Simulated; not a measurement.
# C₄H₈: geometry at several levels, part 3 of 4

Wanted for C₄H₈: geometry at several levels.

Gaussian bases. The steps go on from the part before.

## 5. Relaxation, LDA/def2-SVP

input.yaml reads:

```yaml
crystal:
  periodic: [false, false, false]
  atoms:
    - { symbol: C, position_ang: [-1.06100473, 0.2717045, 1.65588048] }
    - { symbol: C, position_ang: [-0.3396436, 1.37570787, 1.41367534] }
    - { symbol: C, position_ang: [0.4922263, -0.39414296, -2.00492763] }
    - { symbol: C, position_ang: [0.9092309, -1.25494049, -1.0641969] }
    - { symbol: H, position_ang: [-1.63831775, 0.14724264, 2.58707728] }
    - { symbol: H, position_ang: [-1.10051898, -0.55355333, 0.9257885] }
    - { symbol: H, position_ang: [0.23068919, 1.49040573, 0.47692389] }
    - { symbol: H, position_ang: [-0.28973601, 2.20877649, 2.13445193] }
    - { symbol: H, position_ang: [0.93459529, 0.61075469, -2.1085187] }
    - { symbol: H, position_ang: [-0.30714476, -0.65620461, -2.71766642] }
    - { symbol: H, position_ang: [0.46547121, -2.25891079, -0.95965055] }
    - { symbol: H, position_ang: [1.70426295, -0.99054973, -0.34778721] }
basis:
  gaussian: { orbitals: def2-SVP }
hamiltonian:
  xc: lda
relax:
  f_tol: 0.002
  max_steps: 150
```

Started as:

```console
> dft run input.yaml --threads 4 --pin off --max-ram 10240MiB --backend cpu --events-out ev --progress --plain --runs-dir out
```

Standard output:

```text
Warning: RAYON_NUM_THREADS=4 ignored (pool sized by the plan → 4); use --threads N
The last accepted step is kept in <dir> (removed where the run ends without a failure and the disk answers)
Engine: dft, x86_64-unknown-linux-gnu
Functional definition: SPW92
  exchange = slater_x
  correlation = pw_c
1096 factors; their error is unknown
mean field evaluation 1: about -4219.8917 eV, gradient 6.6e1 eV
mean field evaluation 2: about -4209.1146 eV, gradient 9.1e1 eV
mean field evaluation 4: about -4232.1325 eV, gradient 1.8e0 eV
mean field evaluation 8: about -4232.1401 eV, gradient 5.9e-2 eV
mean field evaluation 16: about -4232.0903 eV, gradient 4.7e-5 eV
mean field -4232.09034210 eV, -155.5264514584 hartree, gradient 4.7e-5 eV, S^2 0.000000; 0 other end points of the search recorded, 0 dependent functions left out
the calculation of the forces begins
reference -4232.09037361 eV, -155.5264526163 hartree; 16, 16 occupied and 80, 80 virtual orbitals, 1096 factors
relax step   1: F+E_penalty+E_count = -4232.09034210 eV  Δ(F+E_penalty+E_count) = +0.000e0 eV  max|allowed force component| = 4.630e-1 eV/Å  Δτ_max = 0.0000 Å  (26 SCF iters, accepted)
these checks for a lower state are left out or cut short: starts, cluster_reference, orbital_swaps, neighbouring_geometries, increment
1096 factors; their error is unknown
mean field -4232.10960317 eV, -155.5271592897 hartree, gradient 4.4e-6 eV, S^2 0.000000; 0 other end points of the search recorded, 0 dependent functions left out
the calculation of the forces begins
reference -4232.10963391 eV, -155.5271604191 hartree; 16, 16 occupied and 80, 80 virtual orbitals, 1096 factors
relax step   2: F+E_penalty+E_count = -4232.10960317 eV  Δ(F+E_penalty+E_count) = -1.926e-2 eV  max|allowed force component| = 2.367e-1 eV/Å  Δτ_max = 0.1792 Å  (29 SCF iters, accepted)
these checks for a lower state are left out or cut short: starts, cluster_reference, orbital_swaps, neighbouring_geometries, increment
1096 factors; their error is unknown
mean field -4232.10114666 eV, -155.5268485186 hartree, gradient 4.3e-6 eV, S^2 0.000000; 0 other end points of the search recorded, 0 dependent functions left out
the calculation of the forces begins
reference -4232.10117686 eV, -155.5268496284 hartree; 16, 16 occupied and 80, 80 virtual orbitals, 1096 factors
relax step   3: F+E_penalty+E_count = -4232.10114666 eV  Δ(F+E_penalty+E_count) = +8.457e-3 eV  max|allowed force component| = 3.750e-1 eV/Å  Δτ_max = 0.1476 Å  (30 SCF iters, rejected (line search))
[... from here on, the SCF cycles and remarks between the steps are left out ...]
relax step   4: F+E_penalty+E_count = -4232.11422877 eV  Δ(F+E_penalty+E_count) = -4.626e-3 eV  max|allowed force component| = 7.677e-2 eV/Å  Δτ_max = 0.0482 Å  (30 SCF iters, accepted)
relax step   5: F+E_penalty+E_count = -4232.11599945 eV  Δ(F+E_penalty+E_count) = -1.771e-3 eV  max|allowed force component| = 5.802e-2 eV/Å  Δτ_max = 0.1000 Å  (27 SCF iters, accepted)
relax step   6: F+E_penalty+E_count = -4232.11687854 eV  Δ(F+E_penalty+E_count) = -8.791e-4 eV  max|allowed force component| = 4.341e-2 eV/Å  Δτ_max = 0.0355 Å  (29 SCF iters, accepted)
relax step   7: F+E_penalty+E_count = -4232.11775242 eV  Δ(F+E_penalty+E_count) = -8.739e-4 eV  max|allowed force component| = 6.248e-2 eV/Å  Δτ_max = 0.0813 Å  (27 SCF iters, accepted)
relax step   8: F+E_penalty+E_count = -4232.11820263 eV  Δ(F+E_penalty+E_count) = -4.502e-4 eV  max|allowed force component| = 3.553e-2 eV/Å  Δτ_max = 0.0197 Å  (30 SCF iters, accepted)
relax step   9: F+E_penalty+E_count = -4232.11873895 eV  Δ(F+E_penalty+E_count) = -5.363e-4 eV  max|allowed force component| = 2.387e-2 eV/Å  Δτ_max = 0.0493 Å  (30 SCF iters, accepted)
relax step  10: F+E_penalty+E_count = -4232.11908786 eV  Δ(F+E_penalty+E_count) = -3.489e-4 eV  max|allowed force component| = 7.020e-2 eV/Å  Δτ_max = 0.0733 Å  (28 SCF iters, accepted)
relax step  11: F+E_penalty+E_count = -4232.11931140 eV  Δ(F+E_penalty+E_count) = -2.235e-4 eV  max|allowed force component| = 5.081e-2 eV/Å  Δτ_max = 0.0210 Å  (29 SCF iters, accepted)
relax step  12: F+E_penalty+E_count = -4232.11995454 eV  Δ(F+E_penalty+E_count) = -6.431e-4 eV  max|allowed force component| = 4.710e-2 eV/Å  Δτ_max = 0.0744 Å  (28 SCF iters, accepted)
relax step  13: F+E_penalty+E_count = -4232.12007076 eV  Δ(F+E_penalty+E_count) = -1.162e-4 eV  max|allowed force component| = 7.590e-2 eV/Å  Δτ_max = 0.0682 Å  (27 SCF iters, accepted)
relax step  14: F+E_penalty+E_count = -4232.12081616 eV  Δ(F+E_penalty+E_count) = -7.454e-4 eV  max|allowed force component| = 4.132e-2 eV/Å  Δτ_max = 0.0139 Å  (31 SCF iters, accepted)
relax step  15: F+E_penalty+E_count = -4232.12100963 eV  Δ(F+E_penalty+E_count) = -1.935e-4 eV  max|allowed force component| = 2.794e-2 eV/Å  Δτ_max = 0.0348 Å  (30 SCF iters, accepted)
relax step  16: F+E_penalty+E_count = -4232.12169862 eV  Δ(F+E_penalty+E_count) = -6.890e-4 eV  max|allowed force component| = 2.256e-2 eV/Å  Δτ_max = 0.0543 Å  (29 SCF iters, accepted)
relax step  17: F+E_penalty+E_count = -4232.11708966 eV  Δ(F+E_penalty+E_count) = +4.609e-3 eV  max|allowed force component| = 3.009e-1 eV/Å  Δτ_max = 0.1939 Å  (28 SCF iters, rejected (line search))
relax step  18: F+E_penalty+E_count = -4232.12172411 eV  Δ(F+E_penalty+E_count) = -2.549e-5 eV  max|allowed force component| = 2.335e-2 eV/Å  Δτ_max = 0.0065 Å  (22 SCF iters, accepted)
relax step  19: F+E_penalty+E_count = -4232.12273137 eV  Δ(F+E_penalty+E_count) = -1.007e-3 eV  max|allowed force component| = 3.738e-2 eV/Å  Δτ_max = 0.0802 Å  (27 SCF iters, accepted)
relax step  20: F+E_penalty+E_count = -4232.11974812 eV  Δ(F+E_penalty+E_count) = +2.983e-3 eV  max|allowed force component| = 2.421e-1 eV/Å  Δτ_max = 0.1472 Å  (28 SCF iters, rejected (line search))
relax step  21: F+E_penalty+E_count = -4232.12098530 eV  Δ(F+E_penalty+E_count) = +1.746e-3 eV  max|allowed force component| = 1.346e-1 eV/Å  Δτ_max = 0.0476 Å  (30 SCF iters, rejected (line search))
relax step  22: F+E_penalty+E_count = -4232.12321292 eV  Δ(F+E_penalty+E_count) = -4.815e-4 eV  max|allowed force component| = 1.075e-2 eV/Å  Δτ_max = 0.0231 Å  (30 SCF iters, accepted)
relax step  23: F+E_penalty+E_count = -4232.12440676 eV  Δ(F+E_penalty+E_count) = -1.194e-3 eV  max|allowed force component| = 3.035e-2 eV/Å  Δτ_max = 0.0734 Å  (29 SCF iters, accepted)
relax step  24: F+E_penalty+E_count = -4232.12493329 eV  Δ(F+E_penalty+E_count) = -5.265e-4 eV  max|allowed force component| = 1.419e-1 eV/Å  Δτ_max = 0.1083 Å  (29 SCF iters, accepted)
relax step  25: F+E_penalty+E_count = -4232.12663849 eV  Δ(F+E_penalty+E_count) = -1.705e-3 eV  max|allowed force component| = 6.607e-2 eV/Å  Δτ_max = 0.0237 Å  (30 SCF iters, accepted)
relax step  26: F+E_penalty+E_count = -4232.12818978 eV  Δ(F+E_penalty+E_count) = -1.551e-3 eV  max|allowed force component| = 6.206e-2 eV/Å  Δτ_max = 0.0769 Å  (27 SCF iters, accepted)
relax step  27: F+E_penalty+E_count = -4232.12085944 eV  Δ(F+E_penalty+E_count) = +7.330e-3 eV  max|allowed force component| = 2.956e-1 eV/Å  Δτ_max = 0.1959 Å  (29 SCF iters, rejected (line search))
relax step  28: F+E_penalty+E_count = -4232.12515215 eV  Δ(F+E_penalty+E_count) = +3.038e-3 eV  max|allowed force component| = 1.930e-1 eV/Å  Δτ_max = 0.0442 Å  (29 SCF iters, rejected (line search))
relax step  29: F+E_penalty+E_count = -4232.12885257 eV  Δ(F+E_penalty+E_count) = -6.628e-4 eV  max|allowed force component| = 1.173e-2 eV/Å  Δτ_max = 0.0211 Å  (28 SCF iters, accepted)
relax step  30: F+E_penalty+E_count = -4232.12996704 eV  Δ(F+E_penalty+E_count) = -1.114e-3 eV  max|allowed force component| = 4.162e-2 eV/Å  Δτ_max = 0.0752 Å  (29 SCF iters, accepted)
relax step  31: F+E_penalty+E_count = -4232.12990459 eV  Δ(F+E_penalty+E_count) = +6.246e-5 eV  max|allowed force component| = 1.034e-1 eV/Å  Δτ_max = 0.0810 Å  (28 SCF iters, rejected (line search))
relax step  32: F+E_penalty+E_count = -4232.13057473 eV  Δ(F+E_penalty+E_count) = -6.077e-4 eV  max|allowed force component| = 3.687e-2 eV/Å  Δτ_max = 0.0395 Å  (29 SCF iters, accepted)
relax step  33: F+E_penalty+E_count = -4232.13088572 eV  Δ(F+E_penalty+E_count) = -3.110e-4 eV  max|allowed force component| = 7.679e-2 eV/Å  Δτ_max = 0.0702 Å  (29 SCF iters, accepted)
relax step  34: F+E_penalty+E_count = -4232.13113299 eV  Δ(F+E_penalty+E_count) = -2.473e-4 eV  max|allowed force component| = 5.525e-2 eV/Å  Δτ_max = 0.0074 Å  (32 SCF iters, accepted)
relax step  35: F+E_penalty+E_count = -4232.13126543 eV  Δ(F+E_penalty+E_count) = -1.324e-4 eV  max|allowed force component| = 2.182e-3 eV/Å  Δτ_max = 0.0095 Å  (29 SCF iters, accepted)
relax step  36: F+E_penalty+E_count = -4232.13134503 eV  Δ(F+E_penalty+E_count) = -7.960e-5 eV  max|allowed force component| = 8.401e-3 eV/Å  Δτ_max = 0.0221 Å  (29 SCF iters, accepted)
relax step  37: F+E_penalty+E_count = -4232.13137866 eV  Δ(F+E_penalty+E_count) = -3.363e-5 eV  max|allowed force component| = 1.526e-2 eV/Å  Δτ_max = 0.0314 Å  (30 SCF iters, accepted)
relax step  38: F+E_penalty+E_count = -4232.13139584 eV  Δ(F+E_penalty+E_count) = -1.718e-5 eV  max|allowed force component| = 7.758e-3 eV/Å  Δτ_max = 0.0041 Å  (24 SCF iters, accepted)
relax step  39: F+E_penalty+E_count = -4232.13140156 eV  Δ(F+E_penalty+E_count) = -5.721e-6 eV  max|allowed force component| = 2.469e-3 eV/Å  Δτ_max = 0.0026 Å  (22 SCF iters, accepted)
relax step  40: F+E_penalty+E_count = -4232.13140408 eV  Δ(F+E_penalty+E_count) = -2.525e-6 eV  max|allowed force component| = 1.799e-3 eV/Å  Δτ_max = 0.0033 Å  (21 SCF iters, accepted)
these checks for a lower state are left out or cut short: starts, cluster_reference, orbital_swaps, neighbouring_geometries, increment
1096 factors; their error is unknown
mean field evaluation 288: about -4232.1313 eV, gradient 1.4e-1 eV
mean field -4232.13140489 eV, -155.5279604879 hartree, gradient 2.0e-5 eV, S^2 0.000000; 0 other end points of the search recorded, 0 dependent functions left out
the calculation of the forces begins
reference -4232.13143590 eV, -155.5279616277 hartree; 16, 16 occupied and 80, 80 virtual orbitals, 1096 factors
relax step  41: F+E_penalty+E_count = -4232.13140489 eV  Δ(F+E_penalty+E_count) = -8.043e-7 eV  max|allowed force component| = 7.863e-4 eV/Å  Δτ_max = 0.0032 Å  (22 SCF iters, accepted)
1096 factors; their error is unknown
mean field -4232.13140489 eV, -155.5279604879 hartree, gradient 2.1e-5 eV, S^2 0.000000; 1 other end points of the search recorded, 0 dependent functions left out
the calculation of the forces begins
reference -4232.13143590 eV, -155.5279616277 hartree; 16, 16 occupied and 80, 80 virtual orbitals, 1096 factors
Total energy: -4232.13143590 eV, -155.5279616277 hartree
Atom 0 at    -0.670669     0.199680     1.682852 Å, force    -0.000228    -0.000579     0.000534 eV/Å
Atom 1 at    -0.658060     1.356105     1.023946 Å, force    -0.000163     0.000713    -0.000786 eV/Å
Atom 2 at     0.665976    -0.193177    -1.675703 Å, force     0.000224     0.000133    -0.000003 eV/Å
Atom 3 at     0.653357    -1.352666    -1.014656 Å, force    -0.000347    -0.000125    -0.000052 eV/Å
Atom 4 at    -1.042250     0.113750     2.719689 Å, force     0.000142    -0.000017     0.000045 eV/Å
Atom 5 at    -0.299838    -0.722401     1.192918 Å, force     0.000156    -0.000584    -0.000020 eV/Å
Atom 6 at    -0.276753     1.398529    -0.015592 Å, force     0.000146     0.000075     0.000045 eV/Å
Atom 7 at    -1.018445     2.297873     1.475221 Å, force    -0.000046     0.000454     0.000210 eV/Å
Atom 8 at     1.539954     0.482305    -1.643420 Å, force     0.000158     0.000119    -0.000091 eV/Å
Atom 9 at    -0.192954     0.132492    -2.289990 Å, force    -0.000005     0.000087     0.000117 eV/Å
Atom 10 at    -0.216578    -2.032886    -1.055405 Å, force    -0.000008    -0.000529    -0.000003 eV/Å
Atom 11 at     1.516369    -1.683314    -0.408809 Å, force    -0.000029     0.000253     0.000006 eV/Å
Dipole moment:     0.018339    -0.021535    -0.037481 e Å
```

Run time: 50 s. Hardware: 4 threads of Intel Xeon at 2.50GHz (Skylake/Cascade Lake), shared host; peak memory 0.14 GiB.

Step by step:

```
step  energy from step 1 (eV)  largest force component (eV/Å)
   1                   0.0000                          0.4630
   2                  -0.0193                          0.2367
   3                  -0.0108                          0.3750
   4                  -0.0239                          0.0768
   5                  -0.0257                          0.0580
   6                  -0.0265                          0.0434
   7                  -0.0274                          0.0625
   8                  -0.0279                          0.0355
   9                  -0.0284                          0.0239
  10                  -0.0287                          0.0702
  11                  -0.0290                          0.0508
  12                  -0.0296                          0.0471
  13                  -0.0297                          0.0759
  14                  -0.0305                          0.0413
  15                  -0.0307                          0.0279
  16                  -0.0314                          0.0226
  17                  -0.0267                          0.3009
  18                  -0.0314                          0.0234
  19                  -0.0324                          0.0374
  20                  -0.0294                          0.2421
  21                  -0.0306                          0.1346
  22                  -0.0329                          0.0108
  23                  -0.0341                          0.0303
  24                  -0.0346                          0.1419
  25                  -0.0363                          0.0661
  26                  -0.0378                          0.0621
  27                  -0.0305                          0.2956
  28                  -0.0348                          0.1930
  29                  -0.0385                          0.0117
  30                  -0.0396                          0.0416
  31                  -0.0396                          0.1034
  32                  -0.0402                          0.0369
  33                  -0.0405                          0.0768
  34                  -0.0408                          0.0553
  35                  -0.0409                          0.0022
  36                  -0.0410                          0.0084
  37                  -0.0410                          0.0153
  38                  -0.0411                          0.0078
  39                  -0.0411                          0.0025
  40                  -0.0411                          0.0018
  41                  -0.0411                          0.0008
```

Step 1 is the start. Steps 3, 17, 20, 21, 27, 28, 31 were tried and not accepted.

Before: Bond lengths: C1–C2 1.341 Å, C3–C4 1.342 Å, C1–H5 1.103 Å, C1–H6 1.103 Å, C2–H7 1.103 Å, C2–H8 1.103 Å, C3–H9 1.103 Å, C3–H10 1.103 Å, C4–H11 1.103 Å, C4–H12 1.102 Å. Angles: C1–C2–H7 121.2°, C1–C2–H8 121.9°, H7–C2–H8 117.0°, C2–C1–H5 121.8°, C2–C1–H6 121.1°, H5–C1–H6 117.1°, C3–C4–H11 121.7°, C3–C4–H12 121.7°, H11–C4–H12 116.6°, C4–C3–H9 121.7°, C4–C3–H10 121.7°, H9–C3–H10 116.5°.

After: Bond lengths: C1–C2 1.331 Å, C3–C4 1.335 Å, C1–H5 1.105 Å, C1–H6 1.108 Å, C2–H7 1.108 Å, C2–H8 1.105 Å, C3–H9 1.105 Å, C3–H10 1.105 Å, C4–H11 1.105 Å, C4–H12 1.105 Å. Angles: C1–C2–H7 120.1°, C1–C2–H8 122.4°, H7–C2–H8 117.6°, C2–C1–H5 122.4°, C2–C1–H6 120.1°, H5–C1–H6 117.6°, C3–C4–H11 121.6°, C3–C4–H12 121.6°, H11–C4–H12 116.8°, C4–C3–H9 121.6°, C4–C3–H10 121.6°, H9–C3–H10 116.8°.

(Part 3 of 4 ends here.)
